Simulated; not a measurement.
Reaction: CHCl3 (SMILES ClC(Cl)Cl) → CHCl2 (SMILES Cl[CH]Cl, doublet) + Cl (doublet) (the C-Cl bond breaks)
Each species at its own B3LYP-D3(BJ)/def2-TZVP minimum.

Wanted: bond dissociation energy (0 K, harmonic B3LYP-D3(BJ) zero-point energies), in kcal/mol. UHF or UKS for unpaired electrons; spin-orbit terms are left out. CBS(X,Y): correlation extrapolated as X^-3, Hartree-Fock from the larger set (Q,5: extrapolated as (X+1)exp(-9√X)). A bracket is a step between two methods taken in the basis named. The functionals are non-relativistic, so their misses hold any scalar relativity. '+ core + X2C': CCSD(T) terms for core correlation (cc-pwCVTZ, 1s frozen past Ne) and scalar relativity (cc-pVTZ-DK).

CCSD(T)/CBS(cc-pV(Q+d)Z,cc-pV(5+d)Z) + [CCSDT(Q) - CCSD(T)]/cc-pV(D+d)Z + core + X2C gives 74.5 kcal/mol.

### Question
What does PBE/def2-TZVPD give here, and how do the other levels compare?

### Answer
PBE gives 72.9 kcal/mol, 1.6 kcal/mol below it. Differences of the others: r2SCAN/def2-TZVPD -5.2; B3LYP/def2-TZVPD -8.8; PBE0/def2-TZVPD -4.3; wB97M-V/def2-TZVPD -0.4; CCSD(T)/CBS(cc-pV(Q+d)Z,cc-pV(5+d)Z) + core + X2C 0.1 kcal/mol. Nearer than PBE: wB97M-V/def2-TZVPD, CCSD(T)/CBS(cc-pV(Q+d)Z,cc-pV(5+d)Z) + core + X2C.
